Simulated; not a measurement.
System: CaCO3 (R-3c, No. 167). Method: rVV10 (PAW).

Numerical settings: plane-wave cutoff 520 eV, 8×8×8 k mesh, Fermi–Dirac smearing 0.01 eV, scalar-relativistic PAW data made under PBE.

Shape and atoms are relaxed at each volume.

Pressure at four volumes; x = ln(V/12.399 Å³). One pressure is withheld.

```json
[
 {"V (Å³/atom)": "11.903", "x": "-0.0408", "P (GPa)": "?"},
 {"V (Å³/atom)": "12.151", "x": "-0.0202", "P (GPa)": "1.65"},
 {"V (Å³/atom)": "12.399", "x": "0.0000", "P (GPa)": "-0.01"},
 {"V (Å³/atom)": "12.895", "x": "0.0392", "P (GPa)": "-2.81"}
]
```

Q: Pass a parabola P(x) through the three rows shown, estimate the bulk modulus and its pressure derivative near zero pressure, and predict the withheld pressure.

A: Slopes between the rows: (-0.01 − (1.65))/(0.0000 − (-0.0202)) = -82.18 and (-2.81 − (-0.01))/(0.0392 − (0.0000)) = -71.43 GPa. Their difference over the span 0.0594 is c = 10.75/0.0594 = 181.0 GPa, so P(x) = 1.65 + (-82.18)(x − (-0.0202)) + 181.0 (x − (-0.0202))(x − (0.0000)). At the middle row B = −dP/dx = −[-82.18 + 181.0 × 0.0202] = 78.5 GPa, and B′ = dB/dP = 2c/B = 4.6. At x = -0.0408 the parabola gives 3.50 GPa; the run gives 3.47 GPa. The Birch–Murnaghan fit to the energies at all volumes has B0 = 77.9 GPa and B′ = 4.3.

Note: the bulk modulus comes from volumes at which shape and atoms were relaxed.
